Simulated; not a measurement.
Reactions of C₂H₇NOS, SMILES `CC(N)(O)S`.

Program: an electronic-structure code. Geometries: PBE0-D4/def2-TZVP. ΔE: electronic, gas phase. CCSD(T)/CBS adds triple-zeta CCSD(T) − MP2 to the extrapolated MP2 energy (def2 sets, frozen cores). This one scheme is used for every species, atoms too. Functionals use def2-TZVPP. No spin–orbit coupling; open shells (•) take unrestricted orbitals. Spin–orbit coupling would lower the free atoms: a little for C, O, S. Each species was taken in one conformer, which may not be the lowest.

| reaction | ωB97X-V (kcal/mol) | HF/CBS(def2) (kcal/mol) | CCSD(T)/CBS(def2) (kcal/mol) |
| --- | --- | --- | --- |
| `CC(N)(O)S` → 2 C• + 7 H• + N• + O• + S• | 1049.0 | 720.3 | 1046.1 |
| `CC(N)(O)S` + H₂O → `CC(O)(O)S` + NH₃ | -0.5 | -1.2 | 1.1 |
| `CC(N)(O)S` → `NCSCO` | 10.1 | 8.9 | 10.5 |
| `CC(N)(O)S` + H₂ → `CC(N)O` + H₂S | -14.6 | -22.0 | -14.1 |
| `CC(N)(O)S` → `CNC(O)S` | 11.5 | 10.2 | 12.5 |
| `CC(N)(O)S` + H₂S → `CC(O)(S)S` + NH₃ | 2.6 | 5.4 | 0.8 |
| `CC(N)(O)S` + H₂S → `CC(N)(S)S` + H₂O | 2.2 | 5.4 | -1.0 |
| `CC(N)(O)S` + `C=S` → `CC(N)(O)C=S` + H₂S | -10.5 | -9.0 | -10.0 |
| `CC(N)(O)S` + H₂ → `CC(N)S` + H₂O | -13.3 | -18.5 | -15.5 |

Largest T1 diagnostic: 0.016, for `C=S`.

Wall times of runs on species here: CCSD(T)/def2-TZVPP single point (14 runs), 0.1 s to 7.8 min each. They ran on 2 to 4 threads of various AMD EPYC and Arm Neoverse processors (where recorded), plus one NVIDIA H100 GPU for one of the runs. Some shared hosts and GPUs; development build.
